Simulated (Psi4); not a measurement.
# UB97M-V/6-311++G(2d,2p) (density fitting) run of Si2H3F (SMILES F[Si][SiH3])

What is the energy difference between two shapes of Si2H3F at UB97M-V/6-311++G(2d,2p) (density fitting)? 

Program for the calculation: Psi4 1.11.

2 further runs of the same task are left out: 1 that didn't finish, 1 set aside as unsound or not needed.

### 1 The molecule

The species is Si2H3F (6 atoms), meant as a triplet with charge 0. As SMILES, `F[Si][SiH3]`. The coordinates come from a GFN2-xTB relaxation.

Bond lengths: F1–Si2 1.664 Å, Si2–Si3 2.271 Å, Si3–H4 1.471 Å, Si3–H5 1.463 Å, Si3–H6 1.471 Å. Angles: F1–Si2–Si3 109.4°, Si2–Si3–H4 116.3°, Si2–Si3–H5 100.6°, Si2–Si3–H6 116.1°, H4–Si3–H5 109.3°, H4–Si3–H6 104.9°, H5–Si3–H6 109.4°.

### 2 Energy and one-electron properties at UB97M-V/6-311++G(2d,2p) (density fitting)

Contents of fh3si2.json:

```json
{
 "schema_name": "qcschema_input",
 "schema_version": 1,
 "molecule": {
  "schema_name": "qcschema_molecule",
  "schema_version": 2,
  "symbols": ["F", "Si", "Si", "H", "H", "H"],
  "geometry": [0.5775003, -4.2800596, 2.37274012, 2.23507357, -2.1928004, 0.70373401, -0.33419807, 1.02065998, -0.51547949, -2.45076691, 0.34007511, -2.18471237, 1.45756466, 2.60171824, -1.90688484, -1.48517356, 2.51042557, 1.53060257],
  "molecular_charge": 0,
  "molecular_multiplicity": 3
 },
 "driver": "energy",
 "model": {
  "method": "b97m-v",
  "basis": "6-311++G(2d,2p)"
 },
 "keywords": {
  "reference": "uks",
  "scf_type": "df",
  "scf_properties": ["LOWDIN_CHARGES", "ESP_AT_NUCLEI"]
 }
}
```

Run with:

```
psi4 --qcschema fh3si2.json -n 1 --memory 1600MB
```

stdout:

```text
[...]
  Running in c1 symmetry.
[...]
  Nuclear repulsion =  132.965292049810330
[...]
  Multiplicity = 3
[...]
  Nalpha       = 21
  Nbeta        = 19
[...]
    Number of basis functions: 127
[...]
   @DF-UKS iter   1:  -680.31255373981128   -3.77962e-01   4.54025e-03 ADIIS/DIIS
[...]
   @DF-UKS iter   9:  -680.44607851454532   -6.27597e-08   7.03013e-07 DIIS
[...]
   @S^2 Observed:                2.003699368E+00
[...]
    Orbital Energies [Eh]
    ---------------------
    Alpha Occupied:
       1A    -66.262336     2A    -66.224448     3A    -24.712182
       4A     -5.359748     5A     -5.329899     6A     -3.638447
       7A     -3.637704     8A     -3.636232     9A     -3.607200
      10A     -3.604735    11A     -3.604482    12A     -1.185120
      13A     -0.558096    14A     -0.493347    15A     -0.408445
      16A     -0.405674    17A     -0.384811    18A     -0.342088
      19A     -0.341781    20A     -0.245898    21A     -0.173152
    Alpha Virtual:
      22A     -0.064084    23A     -0.018309    24A     -0.015663
      25A      0.001789    26A      0.007816    27A      0.022537
[...]
  @DF-UKS Final Energy:  -680.44607851454532
   => Energetics <=
    Nuclear Repulsion Energy =            132.9652920498103299
    One-Electron Energy =               -1208.0614834596481160
    Two-Electron Energy =                 447.8946195649241417
    DFT Exchange-Correlation Energy =     -53.4109018584023687
    Empirical Dispersion Energy =           0.0000000000000000
    VV10 Nonlocal Energy =                  0.1663951887705545
    Total Energy =                       -680.4460785145453201
[...]
 Multipole Moments:
 ------------------------------------------------------------------------------------
     Multipole            Electronic (a.u.)      Nuclear  (a.u.)        Total (a.u.)
 ------------------------------------------------------------------------------------
 L = 1.  Multiply by 2.5417464519 to convert [e a0] to [Debye]
 Dipole X            :          2.5541180           -2.2961328            0.2579853
 Dipole Y            :         -5.8790059            6.2376681            0.3586622
 Dipole Z            :          2.7927105           -3.0727639           -0.2800534
 Magnitude           :                                                    0.5230917
[...]
```

The result, in JSON:

```text
{
 "driver": "energy",
 "model": {
  "method": "b97m-v",
  "basis": "6-311++G(2d,2p)"
 },
 "success": true,
 "return_result": -680.4460785145453,
 "properties": {
  "calcinfo_nbasis": 127,
  "calcinfo_nmo": 127,
  "calcinfo_nalpha": 21,
  "calcinfo_nbeta": 19,
  "calcinfo_natom": 6,
  "nuclear_repulsion_energy": 132.96529204981033,
  "return_energy": -680.4460785145453,
  "scf_one_electron_energy": -1208.0614834596481,
  "scf_two_electron_energy": 447.89461956492414,
  "scf_vv10_energy": 0.1663951887705545,
  "scf_xc_energy": -53.41090185840237,
  "scf_dipole_moment": [0.2579852679426802, 0.3586622104337911, -0.2800533890741015],
  "scf_total_energy": -680.4460785145453,
  "scf_iterations": 9
 }
}
```

It took 1.9 min on 1 thread of Intel Xeon Platinum 8259CL at 2.50GHz (Skylake/Cascade Lake), shared host; peak memory 1.2 GiB.

Atomic charges (e):

| atom | Löwdin |
| --- | --- |
| F1 | -0.403 |
| Si2 | +0.430 |
| Si3 | +0.363 |
| H4 | -0.132 |
| H5 | -0.126 |
| H6 | -0.132 |

### 3 The distorted shape

Contents of fh3si2.xyz:

```xyz
6
FH3Si2
F      0.337315    -2.170575     1.288846
Si     0.933427    -1.105721     0.289111
Si    -0.112461     0.554721    -0.250201
H     -1.090278     0.257257    -1.331493
H      0.766009     1.399525    -1.024187
H     -1.035290     1.481795     0.810532
```

Contents of fh3si2.py:

```python
import psi4

psi4.set_memory(1600000000)
psi4.set_num_threads(1)
psi4.core.set_output_file('output.dat', False)

with open('fh3si2.xyz') as f:
    atoms = ''.join(f.readlines()[2:])
molecule = psi4.geometry('0 3\n' + atoms + '')

psi4.set_options({
    'basis': '6-311++G(2d,2p)',
    'reference': 'uks',
    'scf_type': 'df',
})

e_tot, wfn = psi4.energy('B97M-V', return_wfn=True)
psi4.oeprop(wfn, 'LOWDIN_CHARGES', 'ESP_AT_NUCLEI', title='B97M-V')
print(f'total energy {e_tot:.8f} hartree = {e_tot * 27.211386:.5f} eV')
```

Run with:

```
python fh3si2.py
```

output.dat:

```text
[...]
  Running in c1 symmetry.
[...]
  Nuclear repulsion =  140.443191320738464
[...]
  Multiplicity = 3
[...]
  Nalpha       = 21
  Nbeta        = 19
[...]
    Number of basis functions: 127
[...]
   @DF-UKS iter   1:  -680.26549988609179   -1.72392e-01   4.65714e-03 DIIS/ADIIS
[...]
   @DF-UKS iter  10:  -680.41257606511101   -2.48290e-08   2.95472e-07 DIIS
[...]
   @S^2 Observed:                2.004467233E+00
[...]
    Orbital Energies [Eh]
    ---------------------
    Alpha Occupied:
       1A    -66.254969     2A    -66.216160     3A    -24.735663
       4A     -5.358728     5A     -5.323938     6A     -3.637458
       7A     -3.636497     8A     -3.634905     9A     -3.600510
      10A     -3.598831    11A     -3.598383    12A     -1.223765
      13A     -0.578923    14A     -0.507633    15A     -0.438541
      16A     -0.437874    17A     -0.392521    18A     -0.337589
      19A     -0.325509    20A     -0.239262    21A     -0.178988
    Alpha Virtual:
      22A     -0.080236    23A     -0.021003    24A     -0.009266
      25A     -0.003246    26A      0.015166    27A      0.022912
[...]
  @DF-UKS Final Energy:  -680.41257606511101
   => Energetics <=
    Nuclear Repulsion Energy =            140.4431913207384639
    One-Electron Energy =               -1222.7202842861133831
    Two-Electron Energy =                 455.1595571161216753
    DFT Exchange-Correlation Energy =     -53.4609890983993381
    Empirical Dispersion Energy =           0.0000000000000000
    VV10 Nonlocal Energy =                  0.1659488825415079
    Total Energy =                       -680.4125760651110113
[...]
 Multipole Moments:
 ------------------------------------------------------------------------------------
     Multipole            Electronic (a.u.)      Nuclear  (a.u.)        Total (a.u.)
 ------------------------------------------------------------------------------------
 L = 1.  Multiply by 2.5417464519 to convert [e a0] to [Debye]
 Dipole X            :          2.5609888           -2.2618188            0.2991700
 Dipole Y            :         -6.2764587            6.2899686            0.0135099
 Dipole Z            :          3.1021466           -3.2526379           -0.1504913
 Magnitude           :                                                    0.3351609
[...]
```

Standard output:

```text
total energy -680.41257607 hartree = -18514.96925 eV
```

Run time: 2.2 min. Hardware: 1 thread of Intel Xeon Platinum 8259CL at 2.50GHz (Skylake/Cascade Lake), shared host; peak memory 1.2 GiB.

Atomic charges (e):

| atom | Löwdin |
| --- | --- |
| F1 | -0.337 |
| Si2 | +0.423 |
| Si3 | +0.258 |
| H4 | -0.130 |
| H5 | -0.118 |
| H6 | -0.096 |

### 4 Summary of results

At UB97M-V/6-311++G(2d,2p) (density fitting):

| quantity | value |
| --- | --- |
| first shape: total energy | -680.44608 Eh |
| first shape: dipole moment | 1.33 D |
| first shape: HOMO energy (highest over α and β) | -4.71 eV |
| first shape: ⟨S²⟩ | 2.004 |
| distorted shape: total energy | -680.41258 Eh |
| distorted shape: dipole moment | 0.85 D |
| distorted shape: HOMO energy (highest over α and β) | -4.87 eV |
| distorted shape: LUMO energy (lowest over α and β) | -4.70 eV |
| distorted shape: ⟨S²⟩ | 2.004 |
| energy change with the atoms displaced | 0.912 eV |

In words: With the atoms displaced the energy rises by 0.91 eV (88.0 kJ/mol). The first shape isn't relaxed at this level, so the change isn't measured from a minimum.
